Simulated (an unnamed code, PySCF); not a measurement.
Molecule: C$_{6}$H$_{12}$S, net charge 0, singlet state. 
Structure (B3LYP-D3(BJ)/def2-TZVP (unnamed code) minimum search):
```
C
H 1 1.0950
C 1 1.5285 2 108.69
H 3 1.0909 1 109.80 2 58.26
H 3 1.0956 4 106.73 1 -117.54
C 1 1.5285 2 108.69 3 -121.46
H 6 1.0909 1 109.80 2 -58.26
H 6 1.0956 7 106.73 1 117.54
C 6 1.5316 7 110.84 8 119.05
H 9 1.0926 6 109.75 7 -59.66
H 9 1.0957 10 106.53 6 -118.03
C 9 1.5288 10 110.49 11 -118.54
H 12 1.0926 9 110.29 10 60.01
H 12 1.0958 13 106.63 9 118.42
C 12 1.5288 13 110.29 14 118.42
H 15 1.0926 12 110.49 13 -60.01
H 15 1.0957 16 106.53 3 118.03
S 1 1.8334 2 102.51 3 119.27
H 18 1.3444 1 96.45 2 -180.00
```
Charge 0, spin multiplicity 1.

PBE beside other levels, property by property. Valence correlation only, unless marked. UHF or UKS for open shells. Spin-orbit coupling is left out. Non-relativistic. CBS(X,Y): correlation extrapolated as X^-3; Hartree-Fock from the larger set. The bracket is a focal-point correction in the basis named. Rows marked 298 K are enthalpies with B3LYP-D3(BJ) harmonic zero-point and thermal terms. Enthalpies of formation rest on the atoms' values in the G2/97 table (older ones for B and Si), with no core term in the frozen-core levels. Frequencies are from the unnamed code or PySCF. The coupled-cluster column (unnamed code) is a level with limits of its own: (a) RI-MP2/CBS(aug-cc-pV(T+d)Z,aug-cc-pV(Q+d)Z)+[CCSD(T)-MP2]/aug-cc-pV(T+d)Z; (b) RI-MP2/CBS(cc-pV(T+d)Z,cc-pV(Q+d)Z)+[CCSD(T)-MP2]/cc-pV(T+d)Z.

```csv
property,SVWN5/def2-TZVPD (unnamed code),HSE06/def2-TZVPD (unnamed code),wB97X-V/def2-TZVPD (unnamed code),coupled cluster,measured
"C-H bond dissociation enthalpy, 298 K, to SC1[CH]CCCC1 + H atom (kcal/mol)",108.2,98.3,102.7,104.5 (b),-
enthalpy of formation at 298 K by atomisation (kcal/mol),-276.8,-30.7,-25.9,-22.0 (a),-23.0
"C-H bond dissociation enthalpy, 298 K, to SC1C[CH]CCC1 + H atom (kcal/mol)",104.6,93.7,97.8,99.7 (b),-
"proton affinity at S, enthalpy at 298 K, to [SH2+]C1CCCCC1 (kcal/mol)",190.4,197.5,196.8,195.4 (b),-
```

Measured values: CRC Handbook, as tabulated in the package chemicals; they hold spin-orbit effects, and any other conformers, which all levels lack, and core correlation, which the frozen-core levels lack. This is an older compilation, not checked against later work.

Question: What does PBE/def2-TZVPD (unnamed code) give for each property, and on which side of the measured value, or else of coupled cluster, does it fall?

Answer: 
- C-H bond dissociation enthalpy, 298 K, to SC1[CH]CCCC1 + H atom: PBE lies 7.9 kcal/mol below coupled cluster; PBE gives 96.6 kcal/mol.
- enthalpy of formation at 298 K by atomisation: PBE lies 24.1 kcal/mol below the measured value; PBE gives -47.1 kcal/mol.
- C-H bond dissociation enthalpy, 298 K, to SC1C[CH]CCC1 + H atom: PBE lies 6.6 kcal/mol below coupled cluster; PBE gives 93.1 kcal/mol.
- proton affinity at S, enthalpy at 298 K, to [SH2+]C1CCCCC1: PBE lies 1.9 kcal/mol above coupled cluster; PBE gives 197.3 kcal/mol.
